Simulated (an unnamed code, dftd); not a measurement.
Reaction: C2H4N (SMILES C1C[N]1, doublet) → C2H4N (SMILES C1N[CH]1, doublet)
Each species at its own B3LYP-D3(BJ)/def2-TZVP minimum (unnamed code).

Property: isomerisation energy (electronic), in kcal/mol. UHF or UKS for unpaired electrons; spin-orbit terms are left out. Cores are frozen in correlated methods. Rows without X2C or -DK are non-relativistic. CBS(X,Y): correlation extrapolated as X^-3, Hartree-Fock from the larger set. A bracket is a step between two methods taken in the basis named. Functionals run without relativity, which enters their misses. 'core' is core correlation in cc-pwCVTZ, 'X2C' scalar relativity in cc-pVTZ-DK, both at CCSD(T).

| level | program | isomerisation energy (kcal/mol) | difference against the last row |
|---|---|---|---|
| r2SCAN-D3(BJ)/def2-TZVPD | unnamed code + dftd3 | 11.7 | 1.1 |
| B3LYP-D4/def2-TZVPD | unnamed code + dftd4 | 11.4 | 0.8 |
| PBE0-D3(BJ)/def2-TZVPD | unnamed code + dftd3 | 11.0 | 0.4 |
| PBE0/def2-TZVPD | unnamed code | 11.0 | 0.4 |
| MP2/CBS(cc-pVTZ,cc-pVQZ) | unnamed code | 7.7 | -2.9 |
| CCSD(T)/aug-cc-pVDZ | unnamed code | 12.5 | 1.9 |
| CCSD(T)/aug-cc-pVTZ | unnamed code | 11.3 | 0.7 |
| CCSDT(Q)/aug-cc-pVDZ | unnamed code | 12.5 | 1.9 |
| CCSDT(Q)/cc-pVDZ | unnamed code | 13.4 | 2.8 |
| CCSD(T)/CBS(cc-pVTZ,cc-pVQZ) + [CCSDT(Q) - CCSD(T)]/cc-pVDZ + core + X2C | unnamed code | 10.6 | 0.0 |
